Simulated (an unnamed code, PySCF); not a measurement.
System: C4H7O, charge 0, multiplicity 2. It need not be the lowest isomer of its formula. 
Geometry from a B3LYP-D3(BJ)/def2-TZVP (unnamed code) optimisation:
```
C
H 1 1.0921
H 1 1.0921 2 106.23
C 1 1.5254 2 110.25 3 119.44
H 4 1.0912 1 111.03 2 -58.48
H 4 1.0925 5 107.71 1 122.06
H 4 1.0925 5 107.71 6 115.88
C 1 1.5299 2 108.98 3 -117.27
H 8 1.0946 1 111.74 2 -63.41
H 8 1.0946 9 105.27 1 121.48
C 8 1.5122 9 106.39 10 112.65
O 11 1.1795 8 128.53 9 124.06
```
Charge 0, spin multiplicity 2.


Property: enthalpy of formation at 298 K (from the atomisation energy, B3LYP-D3(BJ)/def2-TZVP harmonic zero-point and thermal terms from the unnamed code, and the atoms' enthalpies of formation in the G2/97 table; no spin-orbit terms, and no core term in the frozen-core levels), in kcal/mol. Cores are frozen in the correlated levels unless marked. Open shells are spin-unrestricted. No spin-orbit coupling. Non-relativistic. The coupled-cluster limit lacks core correlation, which all-electron functionals hold. Basis-set limits of correlation are two-point, X^-3; Hartree-Fock from the larger set. The bracket is a focal-point correction in the basis named.

```csv
level,program,enthalpy of formation at 298 K (kcal/mol)
HF-D3(BJ)/def2-TZVPD,PySCF + dftd3,256.2
PBE/def2-TZVPD,unnamed code,-40.6
revPBE-D4/def2-TZVPD,unnamed code + dftd4,-16.3
r2SCAN-D3(BJ)/def2-TZVPD,unnamed code + dftd3,-18.1
PBE0/STO-3G,unnamed code,-203.7
PBE0/def2-SVP,unnamed code,-31.0
PBE0-D3(BJ)/def2-TZVP,unnamed code + dftd3,-22.3
PBE0-D3(BJ)/def2-TZVPD,unnamed code + dftd3,-22.4
PBE0-D4/def2-TZVP,unnamed code + dftd4,-21.8
PBE0/def2-QZVPP,unnamed code,-19.4
BHLYP-D4/def2-TZVPD,unnamed code + dftd4,23.3
HSE06-D3(BJ)/def2-TZVPD,unnamed code + dftd3,-22.4
HSE06/def2-TZVPD,unnamed code,-19.3
CAM-B3LYP-D3(BJ)/def2-TZVPD,unnamed code + dftd3,-18.0
CAM-B3LYP/def2-TZVPD,unnamed code,-14.3
LC-wPBE-D4/def2-TZVPD,unnamed code + dftd4,-19.7
RPA@PBE/cc-pVTZ,unnamed code,65.3
MP2/STO-3G,unnamed code,4.8
SCS-MP2/6-31G,unnamed code,150.6
CCSD/6-31G*,unnamed code,93.8
"RI-MP2/CBS(cc-pVTZ,cc-pVQZ)+[CCSD(T)-MP2]/cc-pVTZ",unnamed code,-10.9
```
